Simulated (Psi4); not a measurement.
# C4H6 (1,2-butadiene): TPSSh/cc-pVDZ, part 2 of 2

Psi4 1.11. Earlier steps stand in the parts before.

### Step 3. The distorted shape: energy and forces at TPSSh/cc-pVDZ

job.inp

```
memory 2200 mb

molecule molecule1 {
  0 1
  C     -1.131253     1.137532    -0.984614
  C     -0.318113     0.153312    -0.735904
  C      0.492547    -0.832508    -0.482564
  C      0.410997    -1.719338     0.721406
  H     -2.041643     0.986432    -1.556414
  H     -0.821990     2.645600    -0.453790
  H      1.290637    -1.030598    -1.196154
  H      0.277637    -2.763878     0.424906
  H     -0.421073    -1.434858     1.365366
  H      1.334537    -1.665688     1.305366
  units angstrom
  symmetry c1
  no_reorient
  no_com
}

set puream true
set e_convergence 1e-09
set d_convergence 1e-08
set scf_type pk
set dft_radial_points 99
set dft_spherical_points 590

E = gradient('tpssh/cc-pVDZ')
print_variables()
```

The run is started by

```console
psi4 job.inp job.out -n 1
```

job.out:

```text
Psi4 1.11 release

gradient() will perform analytic gradient computation.

   => Loading Basis Set <=

    Name: CC-PVDZ
    Role: ORBITAL
    Keyword: BASIS

         ---------------------------------------------------------
                                   SCF
                              RKS Reference
                        1 Threads,   2098 MiB Core
         ---------------------------------------------------------

  ==> Geometry <==

    Molecular point group: c1
    Full point group: C1

    Geometry (in Angstrom), charge = 0, multiplicity = 1:

       Center              X                  Y                   Z               Mass
    ------------   -----------------  -----------------  -----------------  -----------------
         C           -1.131253000000     1.137532000000    -0.984614000000    12.000000000000
         C           -0.318113000000     0.153312000000    -0.735904000000    12.000000000000
         C            0.492547000000    -0.832508000000    -0.482564000000    12.000000000000
         C            0.410997000000    -1.719338000000     0.721406000000    12.000000000000
         H           -2.041643000000     0.986432000000    -1.556414000000     1.007825032230
         H           -0.821990000000     2.645600000000    -0.453790000000     1.007825032230
         H            1.290637000000    -1.030598000000    -1.196154000000     1.007825032230
         H            0.277637000000    -2.763878000000     0.424906000000     1.007825032230
         H           -0.421073000000    -1.434858000000     1.365366000000     1.007825032230
         H            1.334537000000    -1.665688000000     1.305366000000     1.007825032230

  Running in c1 symmetry.

  Rotational constants: A =      0.59203  B =      0.13228  C =      0.12308 [cm^-1]
  Rotational constants: A =  17748.50365  B =   3965.69166  C =   3689.91459 [MHz]
  Nuclear repulsion =  101.251029447225150

  Charge       = 0
  Multiplicity = 1
  Electrons    = 30
  Nalpha       = 15
  Nbeta        = 15

  ==> Algorithm <==

  SCF Algorithm Type is PK.
  DIIS enabled.
  MOM disabled.
  Fractional occupation disabled.
  Guess Type is SAD.
  Energy threshold   = 1.00e-09
  Density threshold  = 1.00e-08
  Integral threshold = 1.00e-12

  ==> Primary Basis <==

  Basis Set: CC-PVDZ
    Blend: CC-PVDZ
    Number of shells: 42
    Number of basis functions: 86
    Number of Cartesian functions: 90
    Spherical Harmonics?: true
    Max angular momentum: 2

  ==> DFT Potential <==

   => LibXC <=

    Version 7.1.2

   => Composite Functional: TPSSH <=

    TPSSh Hyb-GGA Exchange-Correlation Functional

    Deriv               =              1
    GGA                 =           TRUE
    Meta                =           TRUE

    Exchange Hybrid     =           TRUE
    MP2 Hybrid          =          FALSE

   => Exchange Functionals <=

    0.9000   Tao, Perdew, Staroverov & Scuseria

   => Exact (HF) Exchange <=

    0.1000               HF

   => Correlation Functionals <=

    1.0000   Tao, Perdew, Staroverov & Scuseria

   => LibXC Density Thresholds  <==

    XC_HYB_MGGA_XC_TPSSH:  1.00E-15

   => Molecular Quadrature <=

    Radial Scheme          =       TREUTLER
    Pruning Scheme         =           NONE
    Nuclear Scheme         =       TREUTLER

    Blocking Scheme        =         OCTREE
    BS radius alpha        =              1
    Pruning alpha          =              1
    Radial Points          =             99
    Spherical Points       =            590
    Total Points           =         552618
    Total Blocks           =           3934
    Max Points             =            256
    Max Functions          =             86
    Weights Tolerance      =       1.00E-15

  ==> Integral Setup <==

  Using in-core PK algorithm.
   Calculation information:
      Number of atoms:                  10
      Number of AO shells:              42
      Number of primitives:            118
      Number of atomic orbitals:        90
      Number of basis functions:        86

      Integral cutoff                 1.00e-12
      Number of threads:                 1

  Performing in-core PK
  Using 13998822 doubles for integral storage.
  We computed 390016 shell quartets total.
  Whereas there are 408156 unique shell quartets.

  ==> DiskJK: Disk-Based J/K Matrices <==

    J tasked:                  Yes
    K tasked:                  Yes
    wK tasked:                  No
    Memory [MiB]:              417
    Schwarz Cutoff:          1E-12

  Cached 33.4% of DFT collocation blocks in 0.959 [GiB].

  Minimum eigenvalue in the overlap matrix is 6.5302751340E-04.
  Reciprocal condition number of the overlap matrix is 1.2320539001E-04.
    Using symmetric orthogonalization.

  ==> Pre-Iterations <==

  SCF Guess: Superposition of Atomic Densities via on-the-fly atomic UHF (no occupation information).

   -------------------------
    Irrep   Nso     Nmo
   -------------------------
     A         86      86
   -------------------------
    Total      86      86
   -------------------------

  ==> Iterations <==

                        Total Energy        Delta E     RMS |[F,P]|

   @RKS iter SAD:  -155.21124887326400   -1.55211e+02   0.00000e+00
   @RKS iter   1:  -155.49668146850490   -2.85433e-01   9.37100e-03 DIIS/ADIIS
   @RKS iter   2:  -155.00321976586952    4.93462e-01   1.32277e-02 DIIS/ADIIS
   @RKS iter   3:  -155.85560366837538   -8.52384e-01   3.78975e-03 DIIS/ADIIS
   @RKS iter   4:  -155.90880882748360   -5.32052e-02   1.78806e-03 DIIS/ADIIS
   @RKS iter   5:  -155.92167366149459   -1.28648e-02   4.06355e-04 DIIS/ADIIS
   @RKS iter   6:  -155.92273021019398   -1.05655e-03   1.05834e-04 DIIS/ADIIS
   @RKS iter   7:  -155.92277563586899   -4.54257e-05   2.68247e-05 DIIS
   @RKS iter   8:  -155.92277723321993   -1.59735e-06   2.03288e-05 DIIS
   @RKS iter   9:  -155.92277881309931   -1.57988e-06   2.18593e-06 DIIS
   @RKS iter  10:  -155.92277883315904   -2.00597e-08   2.65638e-07 DIIS
   @RKS iter  11:  -155.92277883347992   -3.20881e-10   5.32153e-08 DIIS
   @RKS iter  12:  -155.92277883349217   -1.22498e-11   6.52842e-09 DIIS
  Energy and wave function converged.

  ==> Post-Iterations <==

   Electrons on quadrature grid:
      Ntotal   =   30.0000005077 ; deviation = 5.077e-07

    Orbital Energies [Eh]
    ---------------------

    Doubly Occupied:

       1A    -10.159055     2A    -10.139413     3A    -10.132271
       4A    -10.132115     5A     -0.786298     6A     -0.713787
       7A     -0.632903     8A     -0.491114     9A     -0.443367
      10A     -0.405645    11A     -0.402079    12A     -0.363996
      13A     -0.350348    14A     -0.250598    15A     -0.237964

    Virtual:

      16A     -0.046857    17A      0.007717    18A      0.049551
      19A      0.087508    20A      0.109811    21A      0.131026
      22A      0.136408    23A      0.150136    24A      0.242634
      25A      0.300118    26A      0.331254    27A      0.387246
      28A      0.434116    29A      0.455718    30A      0.464069
      31A      0.493810    32A      0.515204    33A      0.535664
      34A      0.564765    35A      0.591959    36A      0.594287
      37A      0.621351    38A      0.646931    39A      0.650606
      40A      0.692693    41A      0.704231    42A      0.771279
      43A      0.788810    44A      0.792889    45A      0.893446
      46A      0.955191    47A      0.964107    48A      1.002530
      49A      1.084623    50A      1.126660    51A      1.172262
      52A      1.187149    53A      1.262574    54A      1.265461
      55A      1.286625    56A      1.350650    57A      1.382751
      58A      1.428407    59A      1.465847    60A      1.476531
      61A      1.552870    62A      1.618240    63A      1.641906
      64A      1.648688    65A      1.682012    66A      1.700145
      67A      1.729204    68A      1.751992    69A      1.788040
      70A      1.846897    71A      1.908195    72A      2.001632
      73A      2.012356    74A      2.022422    75A      2.057026
      76A      2.136332    77A      2.228306    78A      2.246059
      79A      2.368489    80A      2.425887    81A      2.454671
      82A      2.508449    83A      2.631590    84A      2.690106
      85A      2.752546    86A      2.826819

    Final Occupation by Irrep:
              A
    DOCC [    15 ]
    NA   [    15 ]
    NB   [    15 ]

  @RKS Final Energy:  -155.92277883349217

   => Energetics <=

    Nuclear Repulsion Energy =            101.2510294472251502
    One-Electron Energy =                -408.2790281390581413
    Two-Electron Energy =                 172.6321957006400680
    DFT Exchange-Correlation Energy =     -21.5269758422992581
    Empirical Dispersion Energy =           0.0000000000000000
    VV10 Nonlocal Energy =                  0.0000000000000000
    Total Energy =                       -155.9227788334921740

Computation Completed

Properties will be evaluated at   0.000000,   0.000000,   0.000000 [a0]

Properties computed using the SCF density matrix

 Multipole Moments:

 ------------------------------------------------------------------------------------
     Multipole            Electronic (a.u.)      Nuclear  (a.u.)        Total (a.u.)
 ------------------------------------------------------------------------------------

 L = 1.  Multiply by 2.5417464519 to convert [e a0] to [Debye]
 Dipole X            :          7.0304920           -6.9104015            0.1200905
 Dipole Y            :         20.0548167          -20.4638480           -0.4090313
 Dipole Z            :         17.0897717          -17.0090016            0.0807701
 Magnitude           :                                                    0.4338804

 ------------------------------------------------------------------------------------

	total time  =         78 seconds =       1.30 minutes

         ------------------------------------------------------------
                                   SCF GRAD
         ------------------------------------------------------------

  ==> Geometry <==

    Molecular point group: c1
    Full point group: C1

    Geometry (in Angstrom), charge = 0, multiplicity = 1:

       Center              X                  Y                   Z               Mass
    ------------   -----------------  -----------------  -----------------  -----------------
         C           -1.131253000000     1.137532000000    -0.984614000000    12.000000000000
         C           -0.318113000000     0.153312000000    -0.735904000000    12.000000000000
         C            0.492547000000    -0.832508000000    -0.482564000000    12.000000000000
         C            0.410997000000    -1.719338000000     0.721406000000    12.000000000000
         H           -2.041643000000     0.986432000000    -1.556414000000     1.007825032230
         H           -0.821990000000     2.645600000000    -0.453790000000     1.007825032230
         H            1.290637000000    -1.030598000000    -1.196154000000     1.007825032230
         H            0.277637000000    -2.763878000000     0.424906000000     1.007825032230
         H           -0.421073000000    -1.434858000000     1.365366000000     1.007825032230
         H            1.334537000000    -1.665688000000     1.305366000000     1.007825032230

  Nuclear repulsion =  101.251029447225150

  ==> Basis Set <==

  Basis Set: CC-PVDZ
    Blend: CC-PVDZ
    Number of shells: 42
    Number of basis functions: 86
    Number of Cartesian functions: 90
    Spherical Harmonics?: true
    Max angular momentum: 2

  ==> DirectJKGrad: Integral-Direct SCF Gradients <==

    Gradient:                    1
    J tasked:                  Yes
    K tasked:                  Yes
    wK tasked:                  No
    Integrals threads:           1
    Schwarz Cutoff:          1E-12

  ==> DFT Potential <==

   => LibXC <=

    Version 7.1.2

   => Composite Functional: TPSSH <=

    TPSSh Hyb-GGA Exchange-Correlation Functional

    Deriv               =              1
    GGA                 =           TRUE
    Meta                =           TRUE

    Exchange Hybrid     =           TRUE
    MP2 Hybrid          =          FALSE

   => Exchange Functionals <=

    0.9000   Tao, Perdew, Staroverov & Scuseria

   => Exact (HF) Exchange <=

    0.1000               HF

   => Correlation Functionals <=

    1.0000   Tao, Perdew, Staroverov & Scuseria

   => LibXC Density Thresholds  <==

    XC_HYB_MGGA_XC_TPSSH:  1.00E-15

   => Molecular Quadrature <=

    Radial Scheme          =       TREUTLER
    Pruning Scheme         =           NONE
    Nuclear Scheme         =       TREUTLER

    Blocking Scheme        =         OCTREE
    BS radius alpha        =              1
    Pruning alpha          =              1
    Radial Points          =             99
    Spherical Points       =            590
    Total Points           =         552618
    Total Blocks           =           3934
    Max Points             =            256
    Max Functions          =             86
    Weights Tolerance      =       1.00E-15

  -Total Gradient:
     Atom            X                  Y                   Z
    ------   -----------------  -----------------  -----------------
       1       -0.017656542909    -0.066985779947    -0.025966255762
       2        0.009040226020    -0.022921330832     0.000237731835
       3       -0.010609419346     0.012303880289    -0.004110225794
       4        0.001128938492    -0.000357516776     0.000245213006
       5        0.006147886165    -0.010384942005     0.001269346014
       6        0.017496773296     0.082006611377     0.029241569899
       7       -0.004820972850     0.001922076106     0.004047984944
       8        0.000419120959     0.006314309511     0.001796930886
       9        0.004635125336    -0.001624187437    -0.003666321387
      10       -0.005780744783    -0.000272678099    -0.003095741358

	total time  =         14 seconds =       0.23 minutes

  Variable Map:
  ----------------------------------------------------------------------------
  "CURRENT ENERGY"              =>    -155.922778833492
  "CURRENT REFERENCE ENERGY"    =>    -155.922778833492
  "DD SOLVATION ENERGY"         =>       0.000000000000
  "DFT FUNCTIONAL TOTAL ENERGY" =>    -155.922778833492
  "DFT TOTAL ENERGY"            =>    -155.922778833492
  "DFT VV10 ENERGY"             =>       0.000000000000
  "DFT XC ENERGY"               =>     -21.526975842299
  "GRID ELECTRONS ALPHA"        =>      15.000000253859
  "GRID ELECTRONS BETA"         =>      15.000000253859
  "GRID ELECTRONS TOTAL"        =>      30.000000507718
  "NUCLEAR REPULSION ENERGY"    =>     101.251029447225
  "ONE-ELECTRON ENERGY"         =>    -408.279028139058
  "PCM POLARIZATION ENERGY"     =>       0.000000000000
  "PE ENERGY"                   =>       0.000000000000
  "SCF ITERATION ENERGY"        =>    -155.922778833492
  "SCF ITERATIONS"              =>      12.000000000000
  "SCF TOTAL ENERGY"            =>    -155.922778833492
  "TWO-ELECTRON ENERGY"         =>     172.632195700640
  "XC GRID RADIAL POINTS"       =>      99.000000000000
  "XC GRID SPHERICAL POINTS"    =>     590.000000000000
  "XC GRID TOTAL POINTS"        =>  552618.000000000000

  Array Variable Map:
  ----------------------------------------------------------------------------
  "CURRENT DIPOLE"              =>       0.120090509370 ... 0.080770118823 1 by 3
  "CURRENT GRADIENT"            =>      -0.017656542909 ... -0.003095741358 10 by 3
  "DFT TOTAL GRADIENT"          =>      -0.017656542909 ... -0.003095741358 10 by 3
  "SCF DIPOLE"                  =>       0.120090509370 ... 0.080770118823 1 by 3
  "SCF TOTAL ENERGIES"          =>    -155.211248873264 ... -155.922778833492 1 by 13
  "SCF TOTAL GRADIENT"          =>      -0.017656542909 ... -0.003095741358 10 by 3

    Psi4 run time: 0:01:31.59
```

It took 93 s on 1 thread of Intel Xeon Platinum 8259CL at 2.50GHz (Skylake/Cascade Lake), shared host; peak memory 1.4 GiB.

### Step 4. Results

This closing draws on all 2 parts.

Level: TPSSh/cc-pVDZ.

| quantity | value |
| --- | --- |
| first shape: total energy | -155.99561 Eh |
| first shape: dipole moment | 0.44 D |
| first shape: HOMO energy | -6.42 eV |
| first shape: LUMO energy | 0.25 eV |
| first shape: HOMO–LUMO gap | 6.67 eV |
| distorted shape: total energy | -155.92278 Eh |
| distorted shape: dipole moment | 1.10 D |
| distorted shape: HOMO energy | -6.48 eV |
| distorted shape: LUMO energy | -1.28 eV |
| distorted shape: HOMO–LUMO gap | 5.20 eV |
| distorted shape: largest force on an atom | 4.567 eV/Å |
| energy change with the C1–H6 bond stretched from 1.086 to 1.628 Å | 1.982 eV |

**Reading.** With the C1–H6 bond stretched from 1.086 to 1.628 Å the energy rises by 1.98 eV (46 kcal/mol). The first shape isn't relaxed at this level, so the change isn't measured from a minimum. Mulliken charges (first shape) run from -0.25 on C3 to +0.06 on H5.
